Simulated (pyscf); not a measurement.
**Four-centre exchange: `[NH2][GaH2]` + `[NH3]` → `[NH2][GaH][NH2]` + `[H][H]`**

Gas phase, singlet surface, charge 0. Bonds broken: Ga2–H5, N7–H8. Bonds formed: Ga2–N7, H5–H8. PySCF, gas phase, ωB97X-D3(BJ)/def2-SVP geometries.

Transition state (Å):

```xyz
10

N     -2.2123    -0.8336     0.3866
Ga    -1.0396     0.5703     0.3358
H     -3.1595    -0.6808     0.7178
H     -2.2221    -1.5262    -0.3554
H     -0.9199     1.3564    -1.4184
H     -1.0479     1.7494     1.3504
N      0.7043     0.0498    -0.4285
H     -0.0498     0.8560    -1.2694
H      1.5664     0.4023    -0.0146
H      0.8421    -0.9213    -0.7070
```

One imaginary mode, 1406i cm⁻¹; descent along it reached the two sides named, in the forms told below.

```json
[
 {"bond": "Ga2–H5", "change": "breaks", "reactant side (Å)": "1.579", "saddle": "1.926", "product side": "4.3"},
 {"bond": "N7–H8", "change": "breaks", "reactant side (Å)": "1.020", "saddle": "1.388", "product side": "2.6"},
 {"bond": "Ga2–N7", "change": "forms", "reactant side (Å)": "2.158", "saddle": "1.974", "product side": "1.821"},
 {"bond": "H5–H8", "change": "forms", "reactant side (Å)": "3.0", "saddle": "1.015", "product side": "0.763"}
]
```

Electronic energies relative to the separated reactants (kcal/mol):

| level | barrier | reaction energy | reverse barrier |
|---|---|---|---|
| ωB97X-D3(BJ)/def2-TZVP | 20.8 | -4.4 | 25.2 |
| PBE/def2-TZVP | 18.5 | -2.2 | 20.7 |
| r²SCAN/def2-TZVP | 18.1 | -4.0 | 22.1 |
| B3LYP-D3(BJ)/def2-TZVP | 21.6 | -3.3 | 24.8 |
| PBE0-D3(BJ)/def2-TZVP | 19.0 | -2.6 | 21.6 |
| M06-2X/def2-TZVP | 18.4 | -7.7 | 26.2 |
| ωB97M-D3(BJ)/def2-TZVP | 22.6 | -2.6 | 25.2 |
| HF/def2-TZVP | 35.1 | -1.1 | 36.2 |

With ωB97M-D3(BJ)/def2-TZVP energies and thermal terms (ideal gas, 1 atm, RRHO with modes under 100 cm⁻¹ raised to 100, one conformer, R ln 2 for chiral ones without a mode under 150 cm⁻¹), in kcal/mol:

```json
[
 {"T (K)": "298", "ΔH‡": "20.4", "ΔG‡": "30.0", "ΔH": "-5.5", "ΔG": "-4.3"},
 {"T (K)": "600", "ΔH‡": "20.8", "ΔG‡": "39.7", "ΔH": "-4.0", "ΔG": "-3.8"},
 {"T (K)": "900", "ΔH‡": "21.7", "ΔG‡": "48.9", "ΔH": "-2.9", "ΔG": "-4.0"},
 {"T (K)": "1200", "ΔH‡": "22.6", "ΔG‡": "57.9", "ΔH": "-2.1", "ΔG": "-4.4"}
]
```

On the reactant side the descent ends in an adduct with a Ga–N contact, 19.6 kcal/mol under the separated species and 40.4 kcal/mol under the saddle at ωB97X-D3(BJ)/def2-TZVP. What is counted as formed (Ga–N) is already present as a longer contact in the reactant adduct; forming that adduct is a step of its own. At the saddle there is also a short Ga–H contact that neither side keeps. The same reactants also have a lower path, on which a hydrogen passes from NH₃ to the amide nitrogen and the old Ga–N bond gives way to a new one; it only gives NH₃ + H₂N–GaH₂ back (highest point, the separated species, at 0.0 kcal/mol at ωB97M-D3(BJ)/def2-TZVP, against +22.6 kcal/mol here). This is the saddle that the search found; another between the same sides may lie lower. Elements up to Kr have no core potential and no relativistic terms here.
